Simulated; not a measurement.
Spin states of fluoromethane, started from a rough parent molecule geometry. Each multiplicity (1, 3) was relaxed separately from this start (or a copy with other small noise):

```xyz
5

C     -0.0725     0.0173    -0.0160
F      1.2441    -0.1823    -0.1176
H     -0.3708    -0.1507     1.0687
H     -0.2618     1.0374    -0.3032
H     -0.5390    -0.7217    -0.6319
```

Charge 0. Energies are electronic, without zero-point terms. Runs at multiplicity 5 are not shown (unconverged, doubtful or too high), so this orders the listed states alone. The multiplicity alone is fixed; the spatial state is the one that the search reached.

Results with PBE0/def2-TZVP (unrestricted):

```json
[
 {"state": "singlet", "ΔE (kcal/mol)": "0.0", "<S²>": "0.00", "point group": "C3v", "bonding": "same bonds", "Hessian": "minimum"},
 {"state": "triplet", "ΔE (kcal/mol)": "104.0", "<S²>": "2.00", "point group": "C1", "bonding": "separated CH2F + H (closest contact F···H 3.4 Å), [CH2]F.[H]", "Hessian": "not proven a minimum (small imaginary modes left: 13i cm⁻¹)"}
]
```

- singlet: Distances (Å): C1–F2 1.376, C1–H3 1.092, C1–H4 1.092, C1–H5 1.092; angles (°): F2–C1–H3 109.1, F2–C1–H4 109.1, F2–C1–H5 109.1, H3–C1–H4 109.9, H3–C1–H5 109.9, H4–C1–H5 109.9.
- triplet: Bond lengths (Å): C1–F2 1.331, C1–H3 1.082, C1–H5 1.082; angles (°): F2–C1–H3 115.1, F2–C1–H5 115.1, H3–C1–H5 124.6; closest contact between the pieces: F2···H4 3.38.

triplet: Which piece holds the spin is not read from the run.
triplet: Distances between the pieces and their soft modes are only loosely converged.
